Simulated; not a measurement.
Reaction (substitution at a C–C bond): `CCCCCO` + H–F → `CCCF` + `CCO`

Program: an electronic-structure code. Geometries: PBE0-D4/def2-TZVP. ΔE: electronic, gas phase. CCSD(T)/CBS adds triple-zeta CCSD(T) − MP2 to the extrapolated MP2 energy (def2 sets, frozen cores). This one scheme is used for every species. DFT in def2-TZVPP. Each species was taken in one conformer, which may not be the lowest.

`CCCCCO`:

```xyz
18

C     1.259    2.017    0.392
C     0.216    1.546   -0.610
C    -0.628    0.375   -0.125
C     0.158   -0.905    0.112
C    -0.722   -2.093    0.454
O    -1.639   -2.425   -0.569
H     1.798    2.892    0.021
H     0.791    2.293    1.342
H     2.000    1.242    0.602
H    -0.448    2.381   -0.855
H     0.710    1.268   -1.549
H    -1.417    0.168   -0.854
H    -1.139    0.656    0.805
H     0.750   -1.145   -0.783
H     0.880   -0.771    0.925
H    -0.097   -2.959    0.711
H    -1.334   -1.864    1.331
H    -1.138   -2.675   -1.350
```

H–F:

Z-matrix (Å, degrees):
```
F
H 1 0.920
```

`CCCF`:

```xyz
11

C     0.366    0.315    1.194
C     0.125   -0.609    0.013
C    -0.503    0.087   -1.167
F     0.341    1.079   -1.647
H     1.023    1.140    0.913
H     0.831   -0.218    2.025
H    -0.573    0.744    1.556
H     1.065   -1.067   -0.311
H    -0.540   -1.432    0.301
H    -1.446    0.570   -0.888
H    -0.690   -0.609   -1.989
```

`CCO`:

Cartesian coordinates in Å:
```
C 0.853 -0.162 -0.282
C -0.533 0.407 -0.072
O -1.427 -0.524 0.503
H 1.502 0.568 -0.772
H 0.810 -1.060 -0.902
H 1.318 -0.429 0.672
H -0.977 0.685 -1.030
H -0.479 1.321 0.536
H -1.067 -0.805 1.348
```

| species | BLYP energy (Eh) |
| --- | --- |
| `CCCCCO` | -272.94547 |
| H–F | -100.48139 |
| `CCCF` | -218.38291 |
| `CCO` | -155.04230 |

Problem. Work out ΔE.

Solution. ΔE = (-218.38291) + (-155.04230) − (-272.94547) − (-100.48139) = 0.00165 Eh = +4.3 kJ/mol. CCSD(T)/CBS gives +40.5 kJ/mol.

Largest T1 diagnostic among the species: 0.010.

The D4 term adds +12.0 kJ/mol with B3LYP and +7.0 kJ/mol with PBE0; it sums over pairs of atoms, weighted by their polarisabilities, and B3LYP, whose exchange is more repulsive, gets the larger term. Leaving LDA and LC-ωPBE aside and taking each functional with its dispersion term where it has one, the values, not all of them listed here, spread over 16.0 kJ/mol, from BLYP-D4 to PBE-QIDH. LDA lies +13.8 kJ/mol from PBE without D4.

B3LYP here is the variant with VWN-RPA as its local correlation; programs differ in this.

Wall-clock times of runs on species here (2 to 18 atoms): BLYP-D4/def2-TZVPP single point (4 runs), 0.15 to 3.5 s each on 2 to 4 threads, plus one NVIDIA H100 GPU for one of the runs; LC-wPBE/def2-TZVPP single point (2 runs), 1.6 to 4.6 s each on 2 to 4 threads, plus one NVIDIA H100 GPU for one of the runs; PBE0-D4/def2-TZVP relaxation (4 runs), 0.76 to 19 s each on 2 to 4 threads, plus one NVIDIA H100 GPU for one of the runs; PBE0-D4/def2-TZVP vibrational analysis (3 runs), 1.2 to 71 s each on 2 to 4 threads. They ran on AMD EPYC 7R13 or Intel Xeon Platinum 8175M (where recorded). Some hosts and some GPUs were shared, so the times are rough. The program was a development build.
